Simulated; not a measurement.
in.yaml

```yaml
crystal:
  periodic: [false, false, false]
  atoms:
    - {symbol: Al, position_ang: [0.000000, 0.000000, 0.361819]}
    - {symbol: Li, position_ang: [0.000000, 0.000000, -1.788181]}
    - {symbol: H, position_ang: [0.000000, 1.307862, 1.314228]}
    - {symbol: H, position_ang: [0.000000, -1.307862, 1.314228]}
basis:
  gaussian: {orbitals: 6-31G}
magnetization: {spin_polarized: false}
correlation: {method: bccd, electrons: all}
```

```sh
$ dft run in.yaml --threads 1 --pin off --events-out ev --progress --plain --max-ram 2393MiB
```

The program prints:

```
328 factors; integrals over basis functions are off by at most 1.5e-4 eV
mean field evaluation 1: about -6814.0956 eV, gradient 6.8e0 eV
mean field evaluation 2: about -6814.1095 eV, gradient 6.8e0 eV
mean field evaluation 4: about -6814.4683 eV, gradient 3.3e-1 eV
mean field evaluation 8: about -6814.4698 eV, gradient 5.8e-4 eV
mean field evaluation 16: about -6814.4698 eV, gradient 4.2e-6 eV
mean field -6814.46978288 eV, -250.4271455072 hartree, gradient 4.2e-6 eV, S^2 0.000000; 0 other end points of the search recorded, 0 dependent functions left out
reference -6814.46978288 eV, -250.4271455072 hartree; 9, 9 occupied and 17, 17 virtual orbitals, 328 factors
second order -1.28285778 eV of doubles, -0.00000000 eV of singles
cycle   1  -1.60874368 eV  change   -3.3e-1 eV  update   6.3e-2
cycle   2  -1.79994835 eV  change   -1.9e-1 eV  update   3.0e-2
cycle   3  -1.80505688 eV  change   -5.1e-3 eV  update   9.1e-3
cycle   4  -1.80436373 eV  change    6.9e-4 eV  update   3.7e-3
cycle   5  -1.80485970 eV  change   -5.0e-4 eV  update   1.5e-3
cycle   6  -1.80455618 eV  change    3.0e-4 eV  update   4.2e-4
cycle   7  -1.80447166 eV  change    8.5e-5 eV  update   1.5e-4
cycle   8  -1.80452657 eV  change   -5.5e-5 eV  update   6.2e-5
cycle   9  -1.80452336 eV  change    3.2e-6 eV  update   2.3e-5
cycle  10  -1.80451241 eV  change    1.1e-5 eV  update   7.2e-6
Total energy: -6816.27429529 eV, -250.4934601153 hartree
```

Ran on 1 thread of AMD EPYC 9B14, shared host: 0.27 s wall, 0.1 GiB peak host memory.
